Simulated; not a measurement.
We consider rock-salt RbI, described by PBE (plane waves, PAW).

Run with plane-wave cutoff 520 eV, 8×8×8 k mesh, Fermi–Dirac smearing 0.01 eV, scalar-relativistic PAW data made under PBE.

On both sides of the equilibrium volume: at 51.423 Å³/atom the pressure is 0.20 GPa and the direct gap at Γ 3.817 eV; at 53.522 Å³/atom they are -0.18 GPa and 3.737 eV. The fitted bulk modulus is 9.38 GPa.

Problem. Work out the volume deformation potential of this gap and its pressure coefficient, in two ways.

Solution. a_V = dE_g/d ln V = (3.737 − 3.817)/ln(53.522/51.423) = -2.00 eV. Since dP = −B d ln V, dE_g/dP = −a_V/B = 213 meV/GPa. Straight from the pressures: (3.817 − 3.737)/(0.20 − (-0.18)) = 211 meV/GPa. At this level and over this range the gap at Γ widens under pressure.

Spin–orbit coupling is not included; with these elements it can move the gap by several tenths of an eV or more.
